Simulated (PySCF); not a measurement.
Molecule: SMILES COC1C=C1, C$_{4}$H$_{6}$O.

Structure with atom numbers: `[CH3:1][O:2][CH:3]1[CH:4]=[CH:5]1`. Each H is labelled by its parent atom.

Geometry PBE0-D3(BJ)/def2-SVP throughout; GIAO in PySCF 2.14.0 with density-fitted response routines, gas phase, one conformer, non-relativistic; equivalent atoms averaged; functional PBE0.

Task: How do the shifts δ (against TMS, H2O at the same level) depend on the basis set? (ppm; last column core-seconds on shared hosts with different chips, so compare them loosely)

Result: 
```
    basis set  functions  C4/C5    C1    C3     O2  H(C4)/H(C5)  H(C1)  H(C3)  core-s
       STO-3G         31  105.2  47.6  46.0  -21.2         6.51   1.80   1.75     1.9
        6-31G         57  120.9  52.0  50.7   31.4         7.65   3.37   3.65       4
     pcSseg-0         57  137.3  58.2  55.8   34.7         7.53   3.48   3.54     3.3
       6-31G*         82  117.6  52.2  51.0   31.8         7.39   3.11   3.61     5.4
     def2-SVP        100  121.8  51.7  50.7   47.9         7.62   2.96   3.35     6.4
      cc-pVDZ        100  123.1  52.2  52.6   53.3         7.70   3.02   3.44     6.4
     pcSseg-1        115  129.7  54.9  53.2   55.2         7.84   3.19   3.52     8.2
  aug-cc-pVDZ        169  122.2  51.6  51.3   51.5         7.89   3.33   3.76      13
6-311+G(2d,p)        171  127.5  53.7  52.9   53.1         7.79   3.22   3.78      15
    def2-TZVP        191  128.4  54.7  53.6   54.6         7.86   3.19   3.71      18
      cc-pVTZ        234  127.5  54.4  53.6   55.3         7.86   3.16   3.64      20
     IGLO-III        235  131.6  55.7  54.6   53.9         7.83   3.24   3.75      20
     pcSseg-2        264  132.9  56.5  55.3   53.9         7.87   3.22   3.70      24
```

Task: Which nucleus moves most, in ppm?

Result: O2 (ether oxygen): from -21.2 ppm with STO-3G to 55.3 ppm with cc-pVTZ. The smallest spread is 1.37 ppm, at H(C4)/H(C5). Proton shifts span only some 12 ppm, so a few tenths of a ppm matter as much there as several ppm in carbon.

Task: Taking the largest basis, pcSseg-2 (264 functions), as the yardstick, rank the others by their worst heavy-atom deviation.

Result: IGLO-III 1.3 ppm (235 functions), pcSseg-1 3.2 ppm (115 functions), def2-TZVP 4.5 ppm (191 functions), 6-311+G(2d,p) 5.4 ppm (171 functions), cc-pVTZ 5.4 ppm (234 functions), cc-pVDZ 9.7 ppm (100 functions), aug-cc-pVDZ 10.7 ppm (169 functions), def2-SVP 11.1 ppm (100 functions), pcSseg-0 19.2 ppm (57 functions), 6-31G* 22.0 ppm (82 functions), 6-31G 22.5 ppm (57 functions), STO-3G 75.1 ppm (31 functions).

A small basis that lands close on one nucleus may do so by chance; judge by the trend and by all nuclei.
